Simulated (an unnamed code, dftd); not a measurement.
Reaction: C2H5NO (SMILES CC(N)=O) + H+ → C2H6NO+ (SMILES CC(N)=[OH+])
Each species at its own B3LYP-D3(BJ)/def2-TZVP minimum (unnamed code), one conformer.

Quantity: proton affinity (electronic), positive where energy is released, in kcal/mol. Open shells are spin-unrestricted; no spin-orbit coupling. CBS(X,Y): correlation extrapolated as X^-3, Hartree-Fock from the larger set. A bracket is a step between two methods taken in the basis named. The functionals are non-relativistic, so their misses hold any scalar relativity. Double hybrids freeze cores in their MP2 part. '+ core + X2C': CCSD(T) terms for core correlation (cc-pwCVTZ) and scalar relativity (cc-pVTZ-DK).

Compared with CCSD(T)/CBS(cc-pVTZ,cc-pVQZ) + [CCSDT(Q) - CCSD(T)]/cc-pVDZ + core + X2C (unnamed code): 212.6 kcal/mol.

Costs are rough ratios of core time, to one figure, on one kind of shared machine, summed over the single points of the molecules; atoms, geometries and frequencies are left out. The first row took roughly 10 core seconds; short runs hold start-up time.

| level | program | cost relative to the first row | difference (kcal/mol) |
|---|---|---|---|
| r2SCAN-D3(BJ)/def2-TZVPD | unnamed code + dftd3 | 1 | 0.5 |
| r2SCAN-D4/def2-TZVPD | unnamed code + dftd4 | 1 | 0.4 |
| CAM-B3LYP/def2-TZVPD | unnamed code | 1 | -1.4 |
| B2PLYP-D3(BJ)/def2-TZVPD | unnamed code + dftd3 | 2 | -1.6 |
| wB97M-V/def2-TZVPD | unnamed code | 2 | -2.0 |
| wB97X-V/def2-TZVPD | unnamed code | 2 | 0.8 |

The dearest row costs roughly 2 times the first. Costs within a factor of two don't rank. The table holds for this case alone.
